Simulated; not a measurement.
Input file:

```yaml
crystal:
  periodic: [false, false, false]
  atoms:
    - {symbol: Si, position_ang: [0.000000, -0.565980, 2.031475]}
    - {symbol: Al, position_ang: [0.000000, -0.389064, -3.791838]}
    - {symbol: H, position_ang: [0.000000, 0.955043, 1.760364]}
basis:
  gaussian: {orbitals: "6-31G*"}
magnetization: {spin_polarized: false}
hamiltonian: {pseudopotentials: {relativity: none}}
correlation: {method: ccsd_t, electrons: valence}
accuracy: high
```

```sh
$ dft run in.yaml --threads 1 --pin off --events-out ev --progress --plain --max-ram 2393MiB
```

The program prints:

```
631 factors; integrals over basis functions are off by at most 6.4e-9 eV
mean field evaluation 1: about -14452.1598 eV, gradient 9.5e0 eV
mean field evaluation 2: about -14452.1612 eV, gradient 9.5e0 eV
mean field evaluation 4: about -14454.0551 eV, gradient 2.5e0 eV
mean field evaluation 8: about -14454.1210 eV, gradient 1.9e-1 eV
mean field evaluation 16: about -14454.1213 eV, gradient 1.1e-8 eV
mean field evaluation 32: about -14453.0359 eV, gradient 6.7e0 eV
mean field evaluation 64: about -14454.1211 eV, gradient 4.7e-2 eV
mean field evaluation 96: about -14453.8698 eV, gradient 4.3e0 eV
mean field evaluation 128: about -14435.4936 eV, gradient 2.4e0 eV
mean field evaluation 160: about -14452.2508 eV, gradient 5.3e-3 eV
...
cycle  43  -5.21720300 eV  change   -3.0e-7 eV  update   8.2e-8
cycle  44  -5.21720304 eV  change   -3.9e-8 eV  update   2.8e-8
cycle  45  -5.21720305 eV  change   -1.3e-8 eV  update   1.1e-8
cycle  46  -5.21720305 eV  change    7.1e-9 eV  update   5.8e-9
cycle  47  -5.21720305 eV  change   -1.0e-9 eV  update   2.6e-9
cycle  48  -5.21720305 eV  change   -1.4e-9 eV  update   1.4e-9
cycle  49  -5.21720305 eV  change   -1.3e-9 eV  update  9.4e-10
cycle  50  -5.21720305 eV  change  -8.1e-11 eV  update  6.7e-10
cycle  51  -5.21720305 eV  change   4.5e-10 eV  update  4.9e-10
cycle  52  -5.21720305 eV  change   2.0e-10 eV  update  3.7e-10
perturbative correction -0.57169799 eV, -0.0210095137 hartree
WARN: these amplitudes may be one of several solutions (largest doubles amplitude 0.75, level shift 4.18 eV)
Total energy: -14459.91015767 eV, -531.3918970152 hartree
```

Ran on 1 thread of AMD EPYC 9R45, shared host: 3.5 s wall, 0.2 GiB peak host memory.
